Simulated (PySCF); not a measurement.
Computed at ωB97X-D3(BJ)/ma-def2-TZVP // PBE0-D3(BJ)/ma-def2-SVP with PySCF (density fitting, grid level 2). The prefix ma- adds one diffuse s and one diffuse p function on all atoms but H. Enthalpies at 298.15 K use unscaled PBE0-D3(BJ)/ma-def2-SVP harmonic frequencies.

Question: Rank by gas-phase deprotonation enthalpies (298 K, kJ/mol) at the best site tried, lowest first.
A. acrylonitrile, `C=CC#N` (C3H3N)
B. `N` (NH3)
C. 2-methoxypropene, `C=C(C)OC` (C4H8O)
D. cyclobutanone, `O=C1CCC1` (C4H6O)
E. allyl bromide, `C=CCBr` (C3H5Br)
F. ethenylcyclopropane, `C=CC1CC1` (C5H8)

Answer: D (1551), A (1572), E (1594), C (1651), F (1669), B (1702).

Sites or products: acrylonitrile: `C=[C-]C#N`; allyl bromide: `C=C[CH-]Br`; 2-methoxypropene: `C=C([CH2-])OC`; cyclobutanone: `O=C1[CH-]CC1`; ethenylcyclopropane: `C=C[C-]1CC1`; ammonia: [NH2]-.

Others at the same level:
| molecule | gas-phase deprotonation enthalpies (298 K, kJ/mol) at the best site tried |
| --- | --- |
| dimethyl sulfone, `CS(C)(=O)=O` (C2H6O2S) | 1553 |
| `ClCBr` (CH2BrCl) | 1578 |
| pyrazine, `c1cnccn1` (C4H4N2) | 1656 |
| ethyl fluoride, `CCF` (C2H5F) | 1727 |

Time and hardware: 10 timed runs behind this (inputs of 4 to 13 atoms) took 7.2 s to 23 min of wall time each (median 6.1 min), on one thread of various AMD EPYC, Arm Neoverse and Intel Xeon processors. The hosts were shared with other jobs.
